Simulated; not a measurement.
**B20 (FeSi-type) RuSi**

Level of theory: r²SCAN (PAW).

Numerical settings: plane-wave cutoff 600 eV, 8×8×8 k mesh, no spin polarisation, scalar-relativistic PAW data made under PBE.

Cell (measured lattice):

```cif
data_Ru4Si4
_chemical_formula_sum 'Si4 Ru4'
_space_group_name_H-M_alt 'P213'
_space_group_IT_number 198
_space_group_name_Hall 'P 2ac 2ab 3'
_cell_length_a 4.70590
_cell_length_b 4.70590
_cell_length_c 4.70590
_cell_angle_alpha 90.000
_cell_angle_beta 90.000
_cell_angle_gamma 90.000
loop_
_atom_site_label
_atom_site_type_symbol
_atom_site_symmetry_multiplicity
_atom_site_Wyckoff_symbol
_atom_site_fract_x
_atom_site_fract_y
_atom_site_fract_z
_atom_site_occupancy
Si1 Si 4 a 0.83755 0.83755 0.83755 1
Ru1 Ru 4 a 0.12935 0.12935 0.12935 1
```

For B20 (FeSi-type) RuSi, the elastic constant C11 is 322 GPa and the elastic constant C12 is 171 GPa. The elastic constant C44 comes out as 148 GPa. The voigt–Reuss–Hill bulk modulus is 221 GPa, the voigt–Reuss–Hill shear modulus (Hill average) is 113 GPa and the Young modulus comes out as 290 GPa. The Poisson ratio comes out as 0.281.

Note: the cell isn't this level's own, so it is under some stress, which shifts stiffness and frequencies.

Elastic constants are with the ions relaxed.

Static lattice: no zero-point or thermal effects.

Computing time: roughly 110 core-minutes.
